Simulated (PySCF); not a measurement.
An unknown is described by computed data only.

Formula: C5H5N.

- 1H NMR: chemical shifts (computed TMS as zero) by class: 7.46 (1 H), 7.31 (1 H), 6.92 (1 H), 3.42 (1 H), 3.28 (1 H) ppm [GIAO HF/pcSseg-2]
- Triplet: lowest triplet excitation (Tamm–Dancoff): 3.39 eV [TDA wB97X-D/def2-SVPD]
- Rotational structure: rotational constants A, B, C: 10.129, 2.338, 2.000 GHz [PBE0-D3(BJ)/def2-SVP]
- Polarisability: 71.5 au [wB97X-D/def2-SVPD]
- 13C NMR: chemical shifts (computed TMS as zero) by class: 159.6 (1 C), 153.0 (1 C), 133.9 (1 C), 106.0 (1 C), 53.0 (1 C) ppm [GIAO HF/pcSseg-2]
- Valence photoelectron: vertical ionisation energy: 7.67 eV [ΔSCF wB97X-D/def2-SVPD]

Gas-phase values; electronic properties from PySCF, density fitting. Levels stand in brackets. Isolated species at its PBE0-D3(BJ)/def2-SVP geometry (one conformer only). Each NMR value is the plain mean over a class of atoms that symmetry, rotation or inversion makes alike.

Question: Give a SMILES that accounts for the data.

Answer: Numbering: `[CH2:1]=[N:2][C:3]1=[CH:4][C:5]1=[CH2:6]`. Its formula, C5H5N, gives 4 degrees of unsaturation: 1 ring and 3 π bonds in the structure found. 5 carbons fall into 5 classes; from least to most shielded: imine carbon [C1] (159.6 ppm), vinylic carbon bearing nitrogen [C3] (153.0 ppm), fully substituted alkene carbon [C5] (133.9 ppm), alkene CH carbon [C4] (106.0 ppm), terminal =CH2 carbon [C6] (53.0 ppm). Hydrogen classes from least to most shielded: 1 H on an imine carbon, C1 (7.46 ppm), 1 H on an imine carbon, C1 (7.31 ppm), 1 H on an alkene CH carbon, C4 (6.92 ppm), 1 H on a terminal =CH2 carbon, C6 (3.42 ppm), 1 H on a terminal =CH2 carbon, C6 (3.28 ppm). The first electron is taken from the HOMO, whose largest Löwdin shares are 0.37 on the terminal =CH2 carbon, 0.23 on the fully substituted alkene carbon, 0.15 on the alkene CH carbon and 0.09 on the vinylic carbon bearing nitrogen. The optimised geometry has point group C1 and is an asymmetric top. Structure: `C=NC1=CC1=C`. Computed isomers that give other values at the same levels: `N#C[C@]12C[C@H]1C2` (rotational constant A: 8.901 GHz; this holds for the one conformer computed); `C#CC#CCN` (rotational constant A: 25.748 GHz; this holds for the one conformer computed); `[H]/N=C/C=C\C#C` (smallest rotational constant: 1.652 GHz; this holds for the one conformer computed). The assignments are read from this structure; whether some other isomer fits the data as well wasn't checked.

Conformer computed: `[CH2:1]=[N:2][C:3]1=[CH:4][C:5]1=[CH2:6]`: C1–N2–C3–C4 89°.

Wall-clock times with 11 atoms in the input: HF/pcSseg-2 NMR shielding, 13 s; PBE0-D3(BJ)/def2-SVP geometry optimisation (4 runs), 15 to 24 s each; TDDFT wB97X-D/def2-SVPD, 22 s. They ran on one thread (processor not recorded). This isn't a like-for-like benchmark.
